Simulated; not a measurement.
Harmonic frequencies (cm⁻¹) at PBE0-D4/def2-TZVP from the program: 212, 292, 471, 534, 573, 658, 781, 940, 1086, 1159, 1226, 1275, 1342, 1586, 3187.

Task: Which molecule is it?
A. `F/C=C/C(F)F`
B. `FC(F)C(F)F`
C. `OC(F)=C(F)F`
D. `FC1OC1(F)F`

Result: D.

Wall times of runs on species here: PBE0-D4/def2-TZVP vibrational analysis (4 runs), 72 s to 2.1 min each. They ran on 2 to 4 threads of Arm Neoverse V1 or Arm Neoverse V2 (where recorded). Some shared hosts; development build.
